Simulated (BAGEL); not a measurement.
# ROHF/6-31G(d) (density fitting with qzvpp-jkfit, spherical functions) run of SiNH4 (SMILES [NH][SiH3])

Aim: the vertical doublet–quartet gap of SiNH4 at ROHF/6-31G* (density fitting with qzvpp-jkfit, spherical functions), from 2 runs. 

Program for the calculation: BAGEL 1.2.2.

1 further run of the same task is left out (it didn't finish).

**1. The structure to begin with**

SiNH4: 6 atoms, total charge 0, spin state doublet. SMILES: `[NH][SiH3]`. The coordinates come from a PBE0-D4/def2-TZVP relaxation.

Bond lengths: N1–Si2 1.753 Å, N1–H3 1.023 Å, Si2–H4 1.491 Å, Si2–H5 1.491 Å, Si2–H6 1.481 Å. Angles: N1–Si2–H4 110.8°, N1–Si2–H5 109.1°, N1–Si2–H6 109.3°, Si2–N1–H3 111.9°, H4–Si2–H5 108.6°, H4–Si2–H6 109.5°, H5–Si2–H6 109.5°.

**2. The energy at ROHF/6-31G(d) (density fitting with qzvpp-jkfit, spherical functions)**

The input, calc.json:

```json
{ "bagel" : [

{
  "title" : "molecule",
  "basis" : "6-31gs.json",
  "df_basis" : "qzvpp-jkfit",
  "angstrom" : "true",
  "geometry" : [
    { "atom" : "N", "xyz" : [       0.592100,      -0.835200,       0.909500 ] },
    { "atom" : "Si", "xyz" : [      -0.203700,       0.347600,      -0.110000 ] },
    { "atom" : "H", "xyz" : [       0.922800,      -1.640700,       0.372700 ] },
    { "atom" : "H", "xyz" : [      -1.310600,      -0.282300,      -0.885500 ] },
    { "atom" : "H", "xyz" : [       0.789500,       0.911800,      -1.068900 ] },
    { "atom" : "H", "xyz" : [      -0.748100,       1.434800,       0.736200 ] }
  ]
},

{ "title" : "rohf", "nopen" : 1 },

{ "title" : "print", "file" : "orbitals.molden", "orbitals" : "true" }

]}
```

The basis set 6-31G* is read from a file made from the Basis Set Exchange's data (not shown).

Launch:

```console
$ BAGEL_NUM_THREADS=1 BAGEL calc.json > calc.out
```

Log:

```text
* using 1 threads per process

  ===============================================================
  ===============================================================

  *** Geometry ***

  { "atom" : "N", "xyz" : [      1.118907,     -1.578299,      1.718706 ] },
  { "atom" : "Si", "xyz" : [     -0.384937,      0.656869,     -0.207870 ] },
  { "atom" : "H", "xyz" : [      1.743839,     -3.100474,      0.704301 ] },
  { "atom" : "H", "xyz" : [     -2.476675,     -0.533470,     -1.673352 ] },
  { "atom" : "H", "xyz" : [      1.491939,      1.723052,     -2.019928 ] },
  { "atom" : "H", "xyz" : [     -1.413704,      2.711379,      1.391216 ] },

  Number of auxiliary basis functions:      277

  Since a DF basis is specified, we compute 2- and 3-index integrals:
    o Being stored without compression. Storage requirement is 0.004 GB

  Number of basis functions:       40
  Number of electrons      :       25

    * METHOD: MOLECULE                             0.05

  *** Open-shell HF ***

  === Nuclear Repulsion ===
    56.6744251135

      * DIIS with orbital gradients will be used.

  === ROHF iteration (6-31gs.json) ===
      0       -345.36405444          0.07409704           0.02
      1       -345.50449861          0.05410585           0.02
      2       -345.60039321          0.03194598           0.02
      3       -345.64091004          0.00453093           0.02
      4       -345.64375395          0.00087015           0.02
      5       -345.64402767          0.00021099           0.02
      6       -345.64405027          0.00006497           0.02
      7       -345.64405009          0.00002252           0.02
      8       -345.64405021          0.00001368           0.02
      9       -345.64405050          0.00001174           0.02
     10       -345.64405057          0.00000975           0.02
     11       -345.64405071          0.00000608           0.02
     12       -345.64405071          0.00000328           0.02
     13       -345.64405072          0.00000190           0.02
     14       -345.64405073          0.00000064           0.02
     15       -345.64405073          0.00000020           0.02
     16       -345.64405073          0.00000006           0.02
     17       -345.64405073          0.00000003           0.02
     18       -345.64405073          0.00000001           0.02
     19       -345.64405073          0.00000001           0.02
    * SCF iteration converged.

    * S^2 (ROHF) is 0.7500

    * Permanent dipole moment:
           (    0.018523,     0.196067,     0.615809) a.u.

    * METHOD: ROHF                                 0.36

    * METHOD: PRINT                                0.00

  ===============================================================
```

It took 0.58 s on 1 thread of Arm Neoverse V2, shared host.

**3. The quartet, same level**

The input, input.json:

```json
{ "bagel" : [

{
  "title" : "molecule",
  "basis" : "6-31gs.json",
  "df_basis" : "qzvpp-jkfit",
  "angstrom" : true,
  "geometry" : [
    { "atom" : "N", "xyz" : [    0.592100,   -0.835200,    0.909500 ] },
    { "atom" : "Si", "xyz" : [   -0.203700,    0.347600,   -0.110000 ] },
    { "atom" : "H", "xyz" : [    0.922800,   -1.640700,    0.372700 ] },
    { "atom" : "H", "xyz" : [   -1.310600,   -0.282300,   -0.885500 ] },
    { "atom" : "H", "xyz" : [    0.789500,    0.911800,   -1.068900 ] },
    { "atom" : "H", "xyz" : [   -0.748100,    1.434800,    0.736200 ] }
  ]
},
{ "title" : "rohf", "nopen" : 3 },
{ "title" : "print", "file" : "orbitals.molden", "orbitals" : true }

]}
```

The basis set 6-31G* is read from a file made from the Basis Set Exchange's data (not shown).

Launch:

```console
$ BAGEL_NUM_THREADS=1 BAGEL input.json > input.out
```

Log:

```text
* using 1 threads per process

  ===============================================================
  ===============================================================

  *** Geometry ***

  { "atom" : "N", "xyz" : [      1.118907,     -1.578299,      1.718706 ] },
  { "atom" : "Si", "xyz" : [     -0.384937,      0.656869,     -0.207870 ] },
  { "atom" : "H", "xyz" : [      1.743839,     -3.100474,      0.704301 ] },
  { "atom" : "H", "xyz" : [     -2.476675,     -0.533470,     -1.673352 ] },
  { "atom" : "H", "xyz" : [      1.491939,      1.723052,     -2.019928 ] },
  { "atom" : "H", "xyz" : [     -1.413704,      2.711379,      1.391216 ] },

  Number of auxiliary basis functions:      277

  Since a DF basis is specified, we compute 2- and 3-index integrals:
    o Being stored without compression. Storage requirement is 0.004 GB

  Number of basis functions:       40
  Number of electrons      :       25

    * METHOD: MOLECULE                             0.05

  *** Open-shell HF ***

  === Nuclear Repulsion ===
    56.6744251135

      * DIIS with orbital gradients will be used.

  === ROHF iteration (6-31gs.json) ===
      0       -345.03470562          0.07209383           0.01
      1       -345.07759507          0.07353242           0.01
      2       -345.05011722          0.08119417           0.01
      3       -345.36217151          0.01103493           0.01
      4       -345.38985464          0.00626291           0.01
      5       -345.40150760          0.00361114           0.01
      6       -345.40367157          0.00170315           0.01
      7       -345.40430582          0.00076604           0.01
      8       -345.40466797          0.00054588           0.01
      9       -345.40478763          0.00025575           0.01
     10       -345.40481159          0.00016791           0.01
     11       -345.40482689          0.00008250           0.01
     12       -345.40484352          0.00004103           0.01
     13       -345.40484807          0.00002328           0.01
     14       -345.40484834          0.00000864           0.01
     15       -345.40484936          0.00000348           0.01
     16       -345.40484941          0.00000138           0.01
     17       -345.40484952          0.00000073           0.01
     18       -345.40484952          0.00000043           0.01
     19       -345.40484955          0.00000018           0.01
     20       -345.40484959          0.00000008           0.01
     21       -345.40484963          0.00000005           0.01
     22       -345.40484962          0.00000003           0.01
     23       -345.40484963          0.00000002           0.01
     24       -345.40484963          0.00000001           0.01
    * SCF iteration converged.

    * S^2 (ROHF) is 3.7500

    * Permanent dipole moment:
           (   -0.462960,     0.669844,    -0.679566) a.u.

    * METHOD: ROHF                                 0.41

    * METHOD: PRINT                                0.00

  ===============================================================
```

It took 0.62 s on 1 thread of Arm Neoverse V2, shared host.

**4. Summary of results**

At ROHF/6-31G* (density fitting with qzvpp-jkfit, spherical functions):

| quantity | value |
| --- | --- |
| doublet: total energy | -345.64405 Eh |
| doublet: dipole moment | 1.64 D |
| doublet: ⟨S²⟩ | 0.750 |
| quartet: total energy | -345.40485 Eh |
| quartet: dipole moment | 2.70 D |
| quartet: ⟨S²⟩ | 3.750 |
| vertical energy of the quartet above the doublet | 6.509 eV |

What this shows: At this shape the quartet lies 6.51 eV (628 kJ/mol) above the doublet.
